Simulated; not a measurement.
C2H2F2O, SMILES O=CC(F)F: vertical energies of changing the electron count, run with the Python package of the program (0.2.0).

`ip_c2h2f2o.py`
```python
'''Vertical ionisation energy and electron affinity of C2H2F2O.'''

import dft as az

BASIS = 'def2-SVPD'
XC = 'pbe'
VDW = 'd3bj'


def energy(molecule, charge=0, unpaired=0):
    calc = molecule.calculation().basis(gaussian=BASIS).functional(XC, dispersion=VDW)
    if charge:
        calc = calc.charge(charge)
    if unpaired:
        calc = calc.spin('collinear', total=unpaired)
    report = calc.run(threads=1, backend='cpu').report
    if report['published_state_doubts']:
        print('  doubts:', report['published_state_doubts'])
    return report['free_energy_ev']

geometry_ang = [
    ('O', (1.6207, 0.9789, 0.031)),
    ('C', (0.8905, -0.0052, -0.0595)),
    ('C', (-0.6094, 0.0059, 0.0775)),
    ('F', (-1.1742, 1.1922, -0.2705)),
    ('F', (-1.183, -0.94, -0.718)),
    ('H', (1.3305, -1.01, -0.1736)),
    ('H', (-0.8752, -0.2219, 1.113)),
]
molecule = az.Crystal.molecule()
for symbol, xyz in geometry_ang:
    molecule = molecule.atom(symbol, xyz)

# delta-SCF style differences, no relaxation
parent = energy(molecule, 0, 0)
cation = energy(molecule, 1, 1)
print(f'E(N)   = {parent:.5f} eV')
print(f'E(N-1) = {cation:.5f} eV  (1 unpaired)')
print(f'vertical ionisation energy {cation - parent:.3f} eV')
anion = energy(molecule, -1, 1)
print(f'E(N+1) = {anion:.5f} eV  (1 unpaired)')
print(f'vertical electron affinity {parent - anion:.3f} eV' + ('' if anion < parent else ' (unbound in this basis)'))
print(f'fundamental gap IP - EA = {cation + anion - 2 * parent:.3f} eV')
```

What does it cost to change the electron count at this fixed geometry?

At this unrelaxed geometry removing an electron costs 10.76 eV and an added one is unbound in this basis (by 0.03 eV).

The run itself:

```console
$ python ip_c2h2f2o.py
E(N)   = -9570.26804 eV
E(N-1) = -9559.50582 eV  (1 unpaired)
vertical ionisation energy 10.762 eV
E(N+1) = -9570.24125 eV  (1 unpaired)
vertical electron affinity -0.027 eV (unbound in this basis)
fundamental gap IP - EA = 10.789 eV
```

Caveats:
- Total energies depend on the basis set; only differences at equal settings carry meaning.
- The geometry is a force-field or estimated start, not a minimum of this method, and the basis set is short of its limit. All parts are taken at fixed geometry, without zero-point energy. At an unrelaxed start these energies can be a whole eV from those at the minimum, and a small affinity can change sign.
- A negative electron affinity means that the anion is unbound here; its size hangs on the basis and tends to about zero as the basis grows, and so does its part in any gap built on it.
- Timing: 19 s on 1 thread of Arm Neoverse V1, on a shared host, peak memory 0.25 GiB.
